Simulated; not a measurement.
Reactions of `FC1(F)CCC1`.

Isolated molecules relaxed with PBE0-D4/def2-TZVP; ΔE leaves out vibrations. CBS: MP2 limit from def2 TZ/QZ plus the TZ coupled-cluster correction, frozen cores. This one scheme is used for every species, atoms too. Double bonds are as drawn, so ΔE can hold a change between cis and trans. DFT in def2-TZVPP. Open shells (•) are unrestricted, without spin–orbit coupling. Spin–orbit coupling would lower the free atoms: a little for C, F. Each species was taken in one conformer, which may not be the lowest.

```csv
reaction,CCSD(T)/CBS(def2) (kcal/mol)
`FC1(F)CCC1` → `C/C(F)=C/CF`,4.9
`FC1(F)CCC1` → `F[C@@H]1CC[C@H]1F`,7.5
`FC1(F)CCC1` → `C[C@@]1(F)C[C@H]1F`,?
`FC1(F)CCC1` → `C/C=C/C(F)F`,0.4
`FC1(F)CCC1` → `CC/C(F)=C\F`,10.3
`FC1(F)CCC1` + H₂ → `FC1CCC1` + H–F,-14.1
`FC1(F)CCC1` + HCl → `FC1(Cl)CCC1` + H–F,2.0
`FC1(F)CCC1` → `F[C@H]1C[C@@H](F)C1`,?
`FC1(F)CCC1` → `C/C(F)=C(/C)F`,?
`FC1(F)CCC1` → 4 C• + 2 F• + 6 H•,1179.5
```

Q: Fill in the missing values. (An estimate is asked.)

A: Computed: `FC1(F)CCC1` → `C[C@@]1(F)C[C@H]1F`: +16.0 kcal/mol; `FC1(F)CCC1` → `F[C@H]1C[C@@H](F)C1`: +7.9 kcal/mol; `FC1(F)CCC1` → `C/C(F)=C(/C)F`: +4.0 kcal/mol.

Largest T1 diagnostic: 0.011, for `CC/C(F)=C\F`.

Wall-clock times of runs on species here (2 to 12 atoms): PBE0-D4/def2-TZVPP single point (13 runs), 0.05 to 5.5 s each; CCSD(T)/def2-TZVPP single point (13 runs), 0.1 s to 8.3 min each. They ran on 2 to 4 threads of various AMD EPYC and Arm Neoverse processors (where recorded). Some hosts were shared with other jobs. The program was a development build.
